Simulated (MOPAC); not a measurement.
# H3PO4 (SMILES O=P(O)(O)O): PM7

What is the vertical ionisation energy of H3PO4 at PM7? 

The calculation is run with MOPAC 23.2.5.

9 further runs of the same task are left out: 9 set aside as unsound or not needed.

### Step 1. The molecule

H3PO4: 8 atoms, total charge 0, spin state singlet. SMILES: `O=P(O)(O)O`. Geometry: optimised at PM7. This is one conformer, not always the lowest.

Bond lengths: O1–P2 1.449 Å, P2–O3 1.603 Å, P2–O4 1.586 Å, P2–O5 1.597 Å, O3–H6 1.017 Å, O4–H7 1.030 Å, O5–H8 1.025 Å. Angles: O1–P2–O3 117.0°, O1–P2–O4 112.7°, O1–P2–O5 119.1°, O3–P2–O4 105.2°, O3–P2–O5 99.5°, O4–P2–O5 101.1°, P2–O3–H6 109.8°, P2–O4–H7 108.8°, P2–O5–H8 108.6°.

### Step 2. Vibrational wavenumbers at PM7

run.mop reads:

```
FORCE THERMO(298,398,100) PM7 AUX(PRECISION=6) THREADS=1
H3O4P charge 0

O     -1.256080 +1     0.483419 +1     1.006989 +1
P     -0.192714 +1     0.084569 +1     0.107653 +1
O      1.240461 +1    -0.214533 +1     0.761639 +1
O      0.083662 +1     1.157086 +1    -1.027295 +1
O     -0.368600 +1    -1.244321 +1    -0.760280 +1
H      1.382649 +1     0.386469 +1     1.569351 +1
H      0.762853 +1     0.766073 +1    -1.695260 +1
H     -0.231838 +1    -2.055471 +1    -0.148171 +1
```

Command:

```bash
$ mopac run.mop
```

run.out:

```text
MOPAC v23.2.5
PM7 CALCULATION RESULTS

 *  PM7        - The PM7 Hamiltonian to be used
 *  FORCE      - FORCE CALCULATION SPECIFIED
 *  THREADS=1  - MULTI-THREADING NOT USED
 *  AUX        - OUTPUT AUXILIARY INFORMATION
 *  THERMO     - THERMODYNAMIC QUANTITIES TO BE CALCULATED
FORCE THERMO(298,398,100) PM7 AUX(PRECISION=6) THREADS=1
 H3O4P charge 0

   ATOM   CHEMICAL          X               Y               Z
  NUMBER   SYMBOL      (ANGSTROMS)     (ANGSTROMS)     (ANGSTROMS)

     1       O         -1.25608000  *   0.48341900  *   1.00698900  *
     2       P         -0.19271400  *   0.08456900  *   0.10765300  *
     3       O          1.24046100  *  -0.21453300  *   0.76163900  *
[... 4 lines of this table left out ...]
     8       H         -0.23183800  *  -2.05547100  *  -0.14817100  *

          CARTESIAN COORDINATES

    NO.       ATOM           X           Y           Z

     1         O         -1.2561      0.4834      1.0070
     2         P         -0.1927      0.0846      0.1077
     3         O          1.2405     -0.2145      0.7616
[... 4 lines of this table left out ...]
     8         H         -0.2318     -2.0555     -0.1482

           Empirical Formula: H3 O4 P  =     8 atoms

      MOLECULAR POINT GROUP   :   C1

      RHF CALCULATION, NO. OF DOUBLY OCCUPIED LEVELS = 16

          HEAT OF FORMATION =    -258.141130 KCALS/MOLE

          CARTESIAN COORDINATE DERIVATIVES

   NUMBER  ATOM         X            Y            Z

     1       O      0.018317     0.032888    -0.001809
     2       P     -0.017616    -0.059338     0.018408
     3       O     -0.013079     0.000333     0.018524
[... 4 lines of this table left out ...]
     8       H      0.016880    -0.011162     0.016336

 DIPOLE           X         Y         Z       TOTAL
 POINT-CHG.     1.889     1.172     0.336     2.249
 HYBRID         0.230     0.307     0.112     0.400
 SUM            2.120     1.480     0.448     2.623

          GRADIENT NORM =   0.10675

          MOLECULAR WEIGHT =   98.00

          ROTATIONAL CONSTANTS IN CM(-1)

          A =    0.15614640   B =    0.15070082   C =    0.14495269

           PRINCIPAL MOMENTS OF INERTIA IN UNITS OF 10**(-40)*GRAM-CM**2

          A =      179.2725   B =      185.7505   C =      193.1165

          ORIENTATION OF MOLECULE IN FORCE CALCULATION

    NO.       ATOM         X         Y         Z

     1          O      -1.5835   -0.0054    0.0000
     2          P      -0.1349   -0.0054    0.0000
     3          O       0.5935    1.4231    0.0000
[... 4 lines of this table left out ...]
     8          H       0.5844   -0.0804    2.0307

    FIRST DERIVATIVES WILL BE USED IN THE CALCULATION OF SECOND DERIVATIVES

          ESTIMATED TIME TO COMPLETE CALCULATION =        0.38 SECONDS

    FOR POINT-GROUP C1   THERE ARE   1 UNIQUE SYMMETRY FUNCTIONS.

 STEP:   1 TIME =     0.00 SECS, INTEGRAL =      0.00 TIME LEFT: 172800.00
 STEP:   2 TIME =     0.01 SECS, INTEGRAL =      0.01 TIME LEFT: 172799.99
 STEP:   3 TIME =     0.01 SECS, INTEGRAL =      0.02 TIME LEFT: 172799.98
 STEP:   4 TIME =     0.00 SECS, INTEGRAL =      0.02 TIME LEFT: 172799.98
 STEP:   5 TIME =     0.00 SECS, INTEGRAL =      0.02 TIME LEFT: 172799.98
 STEP:   6 TIME =     0.01 SECS, INTEGRAL =      0.02 TIME LEFT: 172799.98
 STEP:   7 TIME =     0.01 SECS, INTEGRAL =      0.03 TIME LEFT: 172799.97
 STEP:   8 TIME =     0.01 SECS, INTEGRAL =      0.04 TIME LEFT: 172799.96
 STEP:   9 TIME =     0.00 SECS, INTEGRAL =      0.04 TIME LEFT: 172799.96
 STEP:  10 TIME =     0.01 SECS, INTEGRAL =      0.05 TIME LEFT: 172799.95
 STEP:  11 TIME =     0.01 SECS, INTEGRAL =      0.05 TIME LEFT: 172799.95
 STEP:  12 TIME =     0.00 SECS, INTEGRAL =      0.05 TIME LEFT: 172799.95
 STEP:  13 TIME =     0.01 SECS, INTEGRAL =      0.06 TIME LEFT: 172799.94
 STEP:  14 TIME =     0.01 SECS, INTEGRAL =      0.07 TIME LEFT: 172799.93
 STEP:  15 TIME =     0.01 SECS, INTEGRAL =      0.08 TIME LEFT: 172799.92
 STEP:  16 TIME =     0.00 SECS, INTEGRAL =      0.08 TIME LEFT: 172799.92
 STEP:  17 TIME =     0.01 SECS, INTEGRAL =      0.09 TIME LEFT: 172799.91
 STEP:  18 TIME =     0.01 SECS, INTEGRAL =      0.09 TIME LEFT: 172799.91
 STEP:  19 TIME =     0.01 SECS, INTEGRAL =      0.10 TIME LEFT: 172799.90
 STEP:  20 TIME =     0.00 SECS, INTEGRAL =      0.10 TIME LEFT: 172799.90
 STEP:  21 TIME =     0.01 SECS, INTEGRAL =      0.11 TIME LEFT: 172799.89
 STEP:  22 TIME =     0.01 SECS, INTEGRAL =      0.12 TIME LEFT: 172799.88
 STEP:  23 TIME =     0.01 SECS, INTEGRAL =      0.12 TIME LEFT: 172799.88
 STEP:  24 TIME =     0.00 SECS, INTEGRAL =      0.12 TIME LEFT: 172799.88

(To convert to Hartree/Bohr^2, multiply by (10^(-21) x N x a0^2)/(4.184 x 627.51) =  0.0642)

           FORCE MATRIX IN MILLIDYNES/ANGSTROM

                  O  1       P  2       O  3       O  4       O  5       H  6
 ------------------------------------------------------------------------------
     O    1  10.727895
     P    2  10.086019  18.376669
     O    3   0.352330   4.562375   7.372913
     O    4   0.588503   4.989167   0.409812   7.804747
     O    5   0.366499   4.772956   0.614200   0.626947   7.591007
     H    6   0.144507   1.096438   3.724773   0.099376   0.123114   4.370479
     H    7   0.155168   1.189330   0.089082   3.768235   0.097931   0.031124
     H    8   0.135511   1.148294   0.100760   0.138115   3.748497   0.041485

                  H  7       H  8
 ------------------------------
     H    7   4.420623
     H    8   0.040207   4.394224

          HEAT OF FORMATION =    -258.141130 KCALS/MOLE

          ZERO POINT ENERGY      25.735 KCAL/MOL

           NORMAL COORDINATE ANALYSIS (Total motion = 1 Angstrom)

   Root No.       1         2         3         4         5         6         7         8

                 1 A       2 A       3 A       4 A       5 A       6 A       7 A       8 A

                 116.0     186.3     239.2     266.4     303.9     342.2     360.7     362.7

           1    0.0018   -0.0032   -0.0025    0.0006    0.0012    0.0752   -0.0056    0.0286
[... 22 lines of this table left out ...]
          24   -0.2105   -0.0142    0.0175   -0.0202   -0.0319    0.0448    0.0586   -0.0311

   Root No.       9        10        11        12        13        14        15        16

                 9 A      10 A      11 A      12 A      13 A      14 A      15 A      16 A

                 839.3     937.0     969.0    1106.2    1152.6    1171.8    1348.6    2758.6

           1   -0.1390   -0.0154   -0.0125    0.0192   -0.0278    0.0364    0.2445    0.0005
[... 22 lines of this table left out ...]
          24    0.0691    0.1414    0.0752   -0.0408   -0.2270   -0.1457   -0.0118   -0.1903

   Root No.      17        18

                17 A      18 A

                2765.1    2776.7

           1    0.0007    0.0020
[... 22 lines of this table left out ...]
          24    0.4516    0.2036

           MASS-WEIGHTED COORDINATE ANALYSIS (NORMAL COORDINATES)

   Root No.       1         2         3         4         5         6         7         8

                 1 A       2 A       3 A       4 A       5 A       6 A       7 A       8 A

                 116.0     186.3     239.2     266.4     303.9     342.2     360.7     362.7

           1    0.0090   -0.0182   -0.0120    0.0030    0.0074    0.3226   -0.0196    0.0842
[... 22 lines of this table left out ...]
          24   -0.2592   -0.0206    0.0213   -0.0251   -0.0495    0.0483    0.0518   -0.0230

   Root No.       9        10        11        12        13        14        15        16

                 9 A      10 A      11 A      12 A      13 A      14 A      15 A      16 A

                 839.3     937.0     969.0    1106.2    1152.6    1171.8    1348.6    2758.6

           1   -0.3688   -0.0417   -0.0408    0.1030   -0.1767    0.2132    0.7055    0.0032
[... 22 lines of this table left out ...]
          24    0.0460    0.0960    0.0617   -0.0550   -0.3622   -0.2141   -0.0086   -0.2873

   Root No.      17        18

                17 A      18 A

                2765.1    2776.7

           1    0.0046    0.0133
[... 22 lines of this table left out ...]
          24    0.7210    0.3350

          DESCRIPTION OF VIBRATIONS

 VIBRATION          1    1A          ATOM PAIR     ENERGY CONTRIBUTION    RADIAL
 FREQUENCY           115.95         O 5 -- H 8         +51.8% (108.7%)      0.3%
 TRANSITION DIPOLE   0.5976         P 2 -- O 5         +16.0% ( 60.4%)      0.0%
 TRAVEL (Ang.)       0.8204         P 2 -- O 3         +13.9% ( 56.3%)      3.5%
 REDUCED MASS        0.8640         P 2 -- O 4          +5.8% ( 36.4%)      1.5%
 EFFECTIVE MASS      9.1815
 FORCE CONSTANT      0.0068

 VIBRATION          2    2A          ATOM PAIR     ENERGY CONTRIBUTION    RADIAL
 FREQUENCY           186.28         O 3 -- H 6         +52.9% (103.0%)      0.3%
 TRANSITION DIPOLE   0.5897         O 4 -- H 7         +16.8% ( 57.9%)      4.2%
 TRAVEL (Ang.)       0.7182         P 2 -- O 4         +15.9% ( 56.5%)      1.2%
 REDUCED MASS        0.7018         P 2 -- O 3          +8.8% ( 42.0%)      0.7%
 EFFECTIVE MASS      7.0453
 FORCE CONSTANT      0.0143

 VIBRATION          3    3A          ATOM PAIR     ENERGY CONTRIBUTION    RADIAL
 FREQUENCY           239.16         P 2 -- O 5         +31.8% ( 75.7%)      0.1%
 TRANSITION DIPOLE   0.6037         P 2 -- O 3         +17.7% ( 56.5%)      0.2%
 TRAVEL (Ang.)       0.3461         O 4 -- H 7         +14.8% ( 51.5%)     46.0%
 REDUCED MASS        2.3544         O 3 -- H 6          +9.9% ( 42.1%)     19.9%
 EFFECTIVE MASS     18.3291
 FORCE CONSTANT      0.0793

 VIBRATION          4    4A          ATOM PAIR     ENERGY CONTRIBUTION    RADIAL
 FREQUENCY           266.44         P 2 -- O 4         +31.0% (101.3%)      0.2%
 TRANSITION DIPOLE   0.5160         P 2 -- O 3         +26.1% ( 92.9%)      0.3%
 TRAVEL (Ang.)       0.3565         P 2 -- O 5         +19.0% ( 79.3%)      0.0%
 REDUCED MASS        1.9912         O 4 -- H 7         +12.4% ( 64.2%)     14.8%
 EFFECTIVE MASS     31.3623
 FORCE CONSTANT      0.0833

 VIBRATION          5    5A          ATOM PAIR     ENERGY CONTRIBUTION    RADIAL
 FREQUENCY           303.90         O 4 -- H 7         +27.6% ( 67.0%)      2.2%
 TRANSITION DIPOLE   0.7141         P 2 -- O 5         +20.9% ( 58.3%)      4.2%
 TRAVEL (Ang.)       0.5376         P 2 -- O 3         +18.8% ( 55.3%)      1.7%
 REDUCED MASS        0.7677         P 2 -- O 4         +14.2% ( 48.1%)      0.8%
 EFFECTIVE MASS     12.3990
 FORCE CONSTANT      0.0418

 VIBRATION          6    6A          ATOM PAIR     ENERGY CONTRIBUTION    RADIAL
 FREQUENCY           342.17         P 2 -- O 4         +30.1% (150.3%)      0.8%
 TRANSITION DIPOLE   0.7087         P 2 -- O 3         +29.7% (149.2%)      0.3%
 TRAVEL (Ang.)       0.2413         P 2 -- O 5         +22.2% (128.9%)      2.4%
 REDUCED MASS        3.3848         O 1 -- P 2          +8.2% ( 78.5%)     32.6%
 EFFECTIVE MASS     37.6306
 FORCE CONSTANT      0.2335

 VIBRATION          7    7A          ATOM PAIR     ENERGY CONTRIBUTION    RADIAL
 FREQUENCY           360.71         P 2 -- O 5         +25.9% (117.2%)      0.6%
 TRANSITION DIPOLE   1.3840         O 1 -- P 2         +23.1% (110.6%)      0.0%
 TRAVEL (Ang.)       0.2081         P 2 -- O 3         +19.0% (100.2%)      1.2%
 REDUCED MASS        4.3171         P 2 -- O 4         +12.6% ( 81.7%)     20.6%
 EFFECTIVE MASS     29.8092         O 4 -- H 7         +11.5% ( 78.0%)     13.5%
 FORCE CONSTANT      0.3310

 VIBRATION          8    8A          ATOM PAIR     ENERGY CONTRIBUTION    RADIAL
 FREQUENCY           362.71         O 1 -- P 2         +22.9% (102.1%)      0.1%
 TRANSITION DIPOLE   2.2307         P 2 -- O 4         +22.5% (101.4%)      0.0%
 TRAVEL (Ang.)       0.2032         P 2 -- O 5         +19.2% ( 93.6%)      1.8%
 REDUCED MASS        4.5044         P 2 -- O 3         +15.4% ( 83.9%)      5.4%
 EFFECTIVE MASS     25.2936
 FORCE CONSTANT      0.3491

 VIBRATION          9    9A          ATOM PAIR     ENERGY CONTRIBUTION    RADIAL
 FREQUENCY           839.27         P 2 -- O 3         +25.9% ( 69.3%)     97.0%
 TRANSITION DIPOLE   0.9967         P 2 -- O 5         +16.8% ( 55.8%)     89.6%
 TRAVEL (Ang.)       0.1402         O 3 -- H 6         +16.3% ( 55.1%)      9.2%
 REDUCED MASS        4.0848         P 2 -- O 4         +13.8% ( 50.6%)     86.6%
 EFFECTIVE MASS     17.0496         O 5 -- H 8         +11.3% ( 45.8%)      6.6%
 FORCE CONSTANT      1.6952         O 4 -- H 7         +10.2% ( 43.6%)      4.0%

 VIBRATION         10   10A          ATOM PAIR     ENERGY CONTRIBUTION    RADIAL
 FREQUENCY           936.98         P 2 -- O 5         +33.0% ( 80.1%)     88.1%
 TRANSITION DIPOLE   3.6225         P 2 -- O 3         +26.4% ( 71.7%)     88.6%
 TRAVEL (Ang.)       0.1025         O 5 -- H 8         +13.4% ( 51.0%)     21.8%
 REDUCED MASS        6.8516         O 3 -- H 6         +10.0% ( 44.1%)      4.5%
 EFFECTIVE MASS     20.5430
 FORCE CONSTANT      3.5441

 VIBRATION         11   11A          ATOM PAIR     ENERGY CONTRIBUTION    RADIAL
 FREQUENCY           969.04         P 2 -- O 4         +40.5% ( 88.5%)     97.8%
 TRANSITION DIPOLE   2.8824         O 4 -- H 7         +16.9% ( 57.2%)     22.1%
 TRAVEL (Ang.)       0.0995         P 2 -- O 5         +14.3% ( 52.6%)     59.6%
 REDUCED MASS        7.0241         P 2 -- O 3         +12.5% ( 49.2%)     45.4%
 EFFECTIVE MASS     20.1938
 FORCE CONSTANT      3.8862

 VIBRATION         12   12A          ATOM PAIR     ENERGY CONTRIBUTION    RADIAL
 FREQUENCY          1106.18         O 3 -- H 6         +87.6% ( 94.9%)      9.1%
 TRANSITION DIPOLE   0.5702         P 2 -- O 3          +3.6% ( 19.3%)      0.3%
 TRAVEL (Ang.)       0.2693         O 5 -- H 8          +2.9% ( 17.2%)     17.5%
 REDUCED MASS        0.8405         O 1 -- P 2          +2.2% ( 14.9%)     36.9%
 EFFECTIVE MASS      2.5309
 FORCE CONSTANT      0.6060

 VIBRATION         13   13A          ATOM PAIR     ENERGY CONTRIBUTION    RADIAL
 FREQUENCY          1152.60         O 5 -- H 8         +63.9% ( 81.1%)      7.3%
 TRANSITION DIPOLE   0.5969         O 4 -- H 7         +22.7% ( 48.3%)      9.6%
 TRAVEL (Ang.)       0.3272         O 1 -- P 2          +4.1% ( 20.6%)     60.7%
 REDUCED MASS        0.5464         P 2 -- O 5          +3.4% ( 18.8%)      7.1%
 EFFECTIVE MASS      3.0240
 FORCE CONSTANT      0.4277

 VIBRATION         14   14A          ATOM PAIR     ENERGY CONTRIBUTION    RADIAL
 FREQUENCY          1171.82         O 4 -- H 7         +64.0% ( 81.7%)      4.5%
 TRANSITION DIPOLE   0.6056         O 5 -- H 8         +21.3% ( 47.1%)      8.3%
 TRAVEL (Ang.)       0.3092         P 2 -- O 4          +6.0% ( 25.1%)     64.0%
 REDUCED MASS        0.6019         O 1 -- P 2          +5.4% ( 23.8%)     53.4%
 EFFECTIVE MASS      3.6257
 FORCE CONSTANT      0.4870

 VIBRATION         15   15A          ATOM PAIR     ENERGY CONTRIBUTION    RADIAL
 FREQUENCY          1348.58         O 1 -- P 2         +57.2% ( 93.3%)     99.9%
 TRANSITION DIPOLE   3.6193         P 2 -- O 5         +13.3% ( 45.0%)     41.0%
 TRAVEL (Ang.)       0.0741         P 2 -- O 3         +13.0% ( 44.5%)     27.4%
 REDUCED MASS        9.1101         P 2 -- O 4         +12.5% ( 43.6%)     15.9%
 EFFECTIVE MASS     20.2306
 FORCE CONSTANT      9.7617

 VIBRATION         16   16A          ATOM PAIR     ENERGY CONTRIBUTION    RADIAL
 FREQUENCY          2758.57         O 3 -- H 6         +84.2% ( 91.9%)     98.4%
 TRANSITION DIPOLE   1.6658         O 5 -- H 8         +11.5% ( 34.0%)     98.8%
 TRAVEL (Ang.)       0.1880         O 4 -- H 7          +4.0% ( 20.1%)     98.7%
 REDUCED MASS        0.6915         P 2 -- O 3          +0.3% (  5.0%)      7.7%
 EFFECTIVE MASS      1.3141
 FORCE CONSTANT      3.1004

 VIBRATION         17   17A          ATOM PAIR     ENERGY CONTRIBUTION    RADIAL
 FREQUENCY          2765.09         O 5 -- H 8         +72.1% ( 85.0%)     98.4%
 TRANSITION DIPOLE   1.6092         O 4 -- H 7         +23.3% ( 48.3%)     98.7%
 TRAVEL (Ang.)       0.2105         O 3 -- H 6          +4.4% ( 20.9%)     99.1%
 REDUCED MASS        0.5501         P 2 -- O 5          +0.2% (  4.6%)      8.4%
 EFFECTIVE MASS      1.3147
 FORCE CONSTANT      2.4782

 VIBRATION         18   18A          ATOM PAIR     ENERGY CONTRIBUTION    RADIAL
 FREQUENCY          2776.67         O 4 -- H 7         +72.6% ( 85.1%)     98.5%
 TRANSITION DIPOLE   1.1224         O 5 -- H 8         +16.0% ( 39.9%)     98.8%
 TRAVEL (Ang.)       0.2123         O 3 -- H 6         +11.0% ( 33.2%)     98.6%
 REDUCED MASS        0.5387         P 2 -- O 4          +0.2% (  4.7%)     10.1%
 EFFECTIVE MASS      1.3211
 FORCE CONSTANT      2.4471

      SYMMETRY NUMBER FOR POINT-GROUP C1  =  1

          SYSTEM IS A GROUND STATE

 H3O4P charge 0

          MOLECULE IS NOT LINEAR

          THERE ARE 18 GENUINE VIBRATIONS IN THIS SYSTEM
          THIS THERMODYNAMICS CALCULATION IS LIMITED TO
          MOLECULES WHICH HAVE NO INTERNAL ROTATIONS

                    CALCULATED THERMODYNAMIC PROPERTIES
                                          *
   TEMP. (K)   PARTITION FUNCTION   H.O.F.    ENTHALPY  HEAT CAPACITY ENTROPY
                                   KCAL/MOL   CAL/MOLE    CAL/K/MOL  CAL/K/MOL

 298.00  VIB.     0.1970D+02                  2485.0355    15.9806    14.2624
         ROT.     0.9046D+05                   888.2803     2.9808    25.6602
         INT.     0.1782D+07                  3373.3158    18.9615    39.9226
[... 13 lines of this table left out ...]
         TOT.                     -255.579    7415.8238    27.1919    86.9687

   *: NOTE: HEATS OF FORMATION ARE RELATIVE TO THE
            ELEMENTS IN THEIR STANDARD STATE AT 298K
              (=  Standard Enthalpy of Formation).

            Hvib:  Zero-point energy is not included.
                   frequencies of less than zero cm-1 are not included.
            Hrot = (3/2)RT
            Htra = (3/2)RT + pV = (5/2)RT

            Heat capacity is Cp, not Cv

           FORCE CONSTANT IN CARTESIAN COORDINATES (Millidynes/A)

    ATOM   CHEMICAL       X               Y               Z
   NUMBER   SYMBOL  FORCE CONSTANT  FORCE CONSTANT  FORCE CONSTANT

      1       O       10.705462        0.472801        0.479402
      2       P       14.725112        7.642826        7.863254
      3       O        3.021771        5.990040        1.436141
[... 4 lines of this table left out ...]
      8       H        0.197618        1.446163        3.399161

 *                    *
 * JOB ENDED NORMALLY *
 *                    *

 TOTAL JOB TIME:             0.16 SECONDS

 == MOPAC DONE ==
```

It took 0.18 s on 1 thread of Arm Neoverse V1, shared host.

(Part 1 of 2 ends here.)
